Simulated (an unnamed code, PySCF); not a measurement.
The pair A = HCl (SMILES Cl) (first 2 atoms), B = H2S (SMILES S); geometry from B3LYP-D3(BJ)/def2-TZVP.
(charge 0, multiplicity 1):
```xyz
5

Cl    -0.235     0.316    -0.702
H     -0.512     0.486     0.557
S     -0.904     0.614     2.908
H      0.390     0.380     3.183
H     -1.219    -0.690     2.972
```

Cores are frozen in the correlated methods. Rows in 6-31G* carry no dispersion term and start afresh at each structure (6-31G* with six Cartesian d functions).

Programs: the unnamed code with Gaussian orbitals; PySCF for 6-31G* rows.

Total energies (hartree), monomers frozen at their geometry in the pair:

| structure | B3LYP/6-31G* | B3LYP/def2-TZVPPD | CCSD(T)/aug-cc-pV(T+d)Z |
|---|---|---|---|
| AB | -860.1867280 | -860.2702854 | -859.2947889 |
| A in the pair's basis | -460.7959039 | -460.8376449 | -460.3456982 |
| B in the pair's basis | -399.3858605 | -399.4280974 | -398.9441375 |
| A | -460.7956355 | -460.8375544 | -460.3453943 |
| B | -399.3853944 | -399.4280030 | -398.9435979 |

**Question.** Work out the interaction energy without and with the counterpoise correction, and the superposition error, for each level.

**Answer.** 
E(AB) − E(A) − E(B), times 627.509 kcal/mol, with the monomers in their own basis and then in the pair's basis:
- B3LYP/6-31G*: -3.58 uncorrected, -3.11 corrected; the monomers gain 0.46 kcal/mol from borrowed functions
- B3LYP/def2-TZVPPD: -2.97 uncorrected, -2.85 corrected; the monomers gain 0.12 kcal/mol from borrowed functions
- CCSD(T)/aug-cc-pV(T+d)Z: -3.64 uncorrected, -3.11 corrected; the monomers gain 0.53 kcal/mol from borrowed functions
